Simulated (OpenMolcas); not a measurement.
# AlHClO (SMILES [O][AlH][Cl]): levels of theory compared

Wanted: a comparison of 3 runs (UHF/ANO-RCC-MB, CASSCF(5,4)/ANO-RCC-VDZ, MC-PDFT[ftPBE](5,4)/ANO-RCC-VDZ) of AlHClO. 

The calculation is run with OpenMolcas 26.06.

**1. The molecule**

The species is AlHClO (4 atoms), meant as a doublet with charge 0. As SMILES, `[O][AlH][Cl]`. The coordinates come from a PBE0-D4/def2-TZVP relaxation.

Bond lengths: O1–Al2 1.729 Å, Al2–Cl3 2.081 Å, Al2–H4 1.566 Å. Angles: O1–Al2–Cl3 116.2°, O1–Al2–H4 118.8°, Cl3–Al2–H4 125.0°.

**2. The energy at UHF/ANO-RCC-MB (DKH2) (run 1)**

File step1.input:

```
&GATEWAY
 BasisSet
 O.ANO-RCC-MB....
 O1 0.290600 -1.035900 1.350600 angstrom
 End of Basis
 BasisSet
 Al.ANO-RCC-MB....
 Al2 0.118400 0.049000 0.015600 angstrom
 End of Basis
 BasisSet
 Cl.ANO-RCC-MB....
 Cl3 -1.573200 -0.210600 -1.168800 angstrom
 End of Basis
 BasisSet
 H.ANO-RCC-MB....
 H4 1.219700 1.137300 -0.217800 angstrom
 End of Basis

&SEWARD
 Relativistic=R02E00

&SCF
 UHF
 Spin=2
 PrOrbitals=0
```

Command:

```sh
$ export MOLCAS_MEM=1860
$ pymolcas step1.input > step1.log
```

The program printed:

```text
--- Start Module: gateway ---
[...]
--- Stop Module: gateway /rc=_RC_ALL_IS_WELL_ ---
--- Start Module: seward ---
[...]
      Basis functions           24
--- Stop Module: seward /rc=_RC_ALL_IS_WELL_ ---
[...]
--- Start Module: scf ---
[...]
       Convergence after  18 Iterations
[...]
::    Total SCF energy                               -778.7207784704
[...]
      Total spin, S                                     0.5034138762
[...]
      Total electronic charge=   39.000000
      Total            charge=   -0.000000
[...]
      Dipole Moment (debye):
      Origin of the operator (angstrom)=   -0.5819   -0.2719   -0.2415
                   X=  1.5701E+00               Y=  1.2720E+00               Z= -2.7527E-02           Total=  2.0209E+00
      Quadrupole Moment (debye*angstrom):
[...]
--- Stop Module: scf /rc=_RC_ALL_IS_WELL_ ---
[...]
```

Wall time 2.5 s (1 thread of Arm Neoverse V1, shared host); peak memory 0.38 GiB.

**3. A single-point energy at CASSCF(5,4)/ANO-RCC-VDZ (DKH2, RICD fitting) (run 2)**

File step2.inp:

```
&GATEWAY
 BasisSet
 O.ANO-RCC-MB....
 O1 0.290600 -1.035900 1.350600 angstrom
 End of Basis
 BasisSet
 Al.ANO-RCC-MB....
 Al2 0.118400 0.049000 0.015600 angstrom
 End of Basis
 BasisSet
 Cl.ANO-RCC-MB....
 Cl3 -1.573200 -0.210600 -1.168800 angstrom
 End of Basis
 BasisSet
 H.ANO-RCC-MB....
 H4 1.219700 1.137300 -0.217800 angstrom
 End of Basis

&SEWARD
 Relativistic
 R02E00

&RASSCF
 FileOrb
 $CurrDir/step1.UnaOrb
 Alter
 1
 1 15 18
 Spin
 2
 Nactel
 5 0 0
 Inactive
 17
 Ras2
 4
 OrbListing
 Nothing
>>> COPY $Project.RunFile RUNFIL1
>>> COPY $Project.RasOrb INPORB

&GATEWAY
 BasisSet
 O.ANO-RCC-VDZ....
 O1 0.290600 -1.035900 1.350600 angstrom
 End of Basis
 BasisSet
 Al.ANO-RCC-VDZ....
 Al2 0.118400 0.049000 0.015600 angstrom
 End of Basis
 BasisSet
 Cl.ANO-RCC-VDZ....
 Cl3 -1.573200 -0.210600 -1.168800 angstrom
 End of Basis
 BasisSet
 H.ANO-RCC-VDZ....
 H4 1.219700 1.137300 -0.217800 angstrom
 End of Basis
 RICD

&SEWARD
 Relativistic
 R02E00
>>> COPY $Project.RunFile RUNFIL2

&EXPBAS

&RASSCF
 FileOrb
 $Project.ExpOrb
 Spin
 2
 Nactel
 5 0 0
 Inactive
 17
 Ras2
 4
 OrbListing
 Nothing
```

Command:

```sh
$ export MOLCAS_MEM=1860
$ pymolcas step2.inp > step2.log
```

The program printed:

```text
--- Start Module: gateway ---
[...]
      Basis functions           24
[...]
      Number of active orbitals                  4
[...]
      Spin quantum number                      0.5
[...]
      Active orbitals                            4
[...]
      Number of CSFs                            20
[...]
      Number of root(s) required                 1
[...]
      Convergence after 11 iterations
[...]
      printout of CI-coefficients larger than  0.05 for root  1
      energy=    -778.724378
      conf/sym  1111     Coeff  Weight
             1  22u0  -0.99639 0.99279
            12  20u2  -0.06204 0.00385
      Natural orbitals and occupation numbers for root  1
      sym 1:   1.998823   1.989530   1.000000   0.011648
      ************************************************************************************************************************
      *                                                    Final results                                                     *
[...]
::    RASSCF root number  1 Total energy:   -778.72437844
[...]
      Basis functions           37
[...]
--- Start Module: expbas ---
[...]
      Convergence after 23 iterations
[...]
      Natural orbitals and occupation numbers for root  1
      sym 1:   1.999741   1.979062   1.000254   0.020942
      ************************************************************************************************************************
      *                                                    Final results                                                     *
[...]
::    RASSCF root number  1 Total energy:   -778.79447304
[...]
      Dipole Moment (debye):
      Origin of the operator (angstrom)=   -0.5819   -0.2719   -0.2415
                   X=  1.7597E+00               Y=  1.9246E+00               Z= -5.7527E-01           Total=  2.6705E+00
      Quadrupole Moment (debye*angstrom):
[...]
```

It took 5.4 s on 1 thread of Arm Neoverse V1, shared host; peak memory 0.38 GiB.

**4. The energy at MC-PDFT[ftPBE](5,4)/ANO-RCC-VDZ (DKH2, RICD fitting) (run 17)**

File step17.input:

```
* AlClHO MC-PDFT
>>> EXPORT MOLCAS_PRINT=2
&GATEWAY
BasisSet
O.ANO-RCC-VDZ....
O1 0.290600 -1.035900 1.350600 angstrom
End of Basis
BasisSet
Al.ANO-RCC-VDZ....
Al2 0.118400 0.049000 0.015600 angstrom
End of Basis
BasisSet
Cl.ANO-RCC-VDZ....
Cl3 -1.573200 -0.210600 -1.168800 angstrom
End of Basis
BasisSet
H.ANO-RCC-VDZ....
H4 1.219700 1.137300 -0.217800 angstrom
End of Basis
RICD
&SEWARD
Relativistic=R02E00
&RASSCF
FileOrb=$CurrDir/step2.RasOrb
Spin=2
Nactel=5 0 0
Inactive=17
Ras2=4
OrbListing=Nothing
&MCPDFT
KSDFT=FT:PBE
```

Command:

```sh
$ export MOLCAS_MEM=1860
$ pymolcas step17.input > step17.log
```

The program printed:

```text
--- Start Module: gateway ---
[...]
--- Stop Module: gateway /rc=_RC_ALL_IS_WELL_ ---
[...]
      Basis functions           37
[...]
--- Start Module: rasscf ---
[...]
      Number of active orbitals                  4
[...]
      Spin quantum number                      0.5
[...]
      Active orbitals                            4
[...]
      Number of CSFs                            20
[...]
      Number of root(s) required                 1
[...]
      Convergence after  4 iterations
[...]
      printout of CI-coefficients larger than  0.05 for root  1
      energy=    -778.794473
      conf/sym  1111     Coeff  Weight
             1  22u0  -0.99437 0.98876
            12  20u2  -0.09851 0.00970
      Natural orbitals and occupation numbers for root  1
      sym 1:   1.999741   1.979063   1.000254   0.020942
      ************************************************************************************************************************
      *                                                    Final results                                                     *
[...]
::    RASSCF root number  1 Total energy:   -778.79447305
[...]
      Total electronic charge=   39.000000
      Total            charge=   -0.000000
[...]
      Dipole Moment (debye):
      Origin of the operator (angstrom)=   -0.5819   -0.2719   -0.2415
                   X=  1.7597E+00               Y=  1.9246E+00               Z= -5.7528E-01           Total=  2.6705E+00
      Quadrupole Moment (debye*angstrom):
[...]
--- Stop Module: rasscf /rc=_RC_ALL_IS_WELL_ ---
--- Start Module: mcpdft ---
[...]
::    MCPDFT root number  1 Total energy:   -780.11312643
--- Stop Module: mcpdft /rc=_RC_ALL_IS_WELL_ ---
[...]
```

Wall time 2.9 s (1 thread of Arm Neoverse V1, shared host); peak memory 0.083 GiB.

**5. Overview of the runs**

```
run                                                 level  integral approximation  active rule  inactive  energy (Eh)  dipole moment (D) of the reference  wall time
  1                                 UHF/ANO-RCC-MB (DKH2)                    none            –         –  -778.720778                                2.02      2.5 s
  2          CASSCF(5,4)/ANO-RCC-VDZ (DKH2, RICD fitting)                    RICD           pi        17  -778.794473                                2.67      5.4 s
 17  MC-PDFT[ftPBE](5,4)/ANO-RCC-VDZ (DKH2, RICD fitting)                    RICD           pi        17  -780.113126                                2.67      2.9 s
```

**6. Results**

| quantity | value |
| --- | --- |
| run 17, MC-PDFT[ftPBE](5,4)/ANO-RCC-VDZ: total energy | -780.11313 Eh |
| run 17, MC-PDFT[ftPBE](5,4)/ANO-RCC-VDZ: dipole moment (CASSCF density) | 2.67 D |

**Reading.** In run 1 the basis is minimal, so dipoles, gaps and forces are rough. All runs together took 11 s, the longest 5.4 s.
